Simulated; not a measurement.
Reading a saddle point

A first-order saddle point of CH9NSi, singlet, PBE0-D4/def2-TZVP, with one imaginary mode of 1346i cm⁻¹:

```
12
angstrom
Si 0.1192 0.6418 1.1870
N 0.5167 -0.0047 -0.5179
C -0.3333 -1.0953 -0.9896
H 0.9425 1.7920 1.6264
H -1.2846 0.5398 1.6523
H 0.7681 -0.5247 1.9107
H 0.0333 1.0708 -0.7286
H -0.5661 1.8532 -0.1186
H 1.5034 -0.1774 -0.6867
H -0.0787 -1.3719 -2.0136
H -1.3699 -0.7484 -0.9738
H -0.2504 -1.9755 -0.3477
```

Program: an electronic-structure code. Basis: def2-TZVPP and def2-QZVPP. Cores are frozen in the correlated methods. Extrapolation: Hartree–Fock as exp(−7.88 √X), correlation as X^−2.97.

Which contacts change along the imaginary mode, and what lies on either side? (A judgement: the text doesn't fix the answer.)

By the calculation: The step is CH₇NSi ([CH3][NH][SiH3]) + H₂ → CH₅N ([CH3][NH2]) + SiH₄, with the molecules in contact on both sides. Shortening one way: Si1–H8, N2–H7; lengthening the same way: Si1–N2, H7–H8.
```json
{"pair": "Si1–H8", "one side (Å)": "4.26", "saddle (Å)": "1.91", "other side (Å)": "1.48"}
{"pair": "N2–H7", "one side (Å)": "2.64", "saddle (Å)": "1.20", "other side (Å)": "1.01"}
{"pair": "Si1–N2", "one side (Å)": "1.72", "saddle (Å)": "1.87", "other side (Å)": "2.87"}
{"pair": "H7–H8", "one side (Å)": "0.75", "saddle (Å)": "1.16", "other side (Å)": "3.03"}
```

Which side is lower, and how far does the saddle lie above each? (Judge from chemistry; the value comes from the calculation.)

The calculation gives: The side with Si1–N2, H7–H8 short is lower by 3.57 kcal/mol; the saddle lies 46.98 kcal/mol above it and 43.41 kcal/mol above the other (CCSD(T) at an estimated basis limit (MP2 extrapolated from triple and quadruple zeta, plus CCSD(T) − MP2 in triple zeta); electronic energies).

No T1 diagnostic of these runs exceeds 0.012.

Labels in which every atom is bracketed show which atoms are joined, not bond orders.

For scale, one of the runs: CCSD(T)/def2-TZVPP, 230 basis functions, launched by `dft run in.yaml --threads 4 --pin off --events-out ev --progress --plain --max-ram 9574MiB`. The run took 61 s on 4 CPU threads of an Arm Neoverse V1 (shared host), with 3.9 GiB of host memory at its peak.
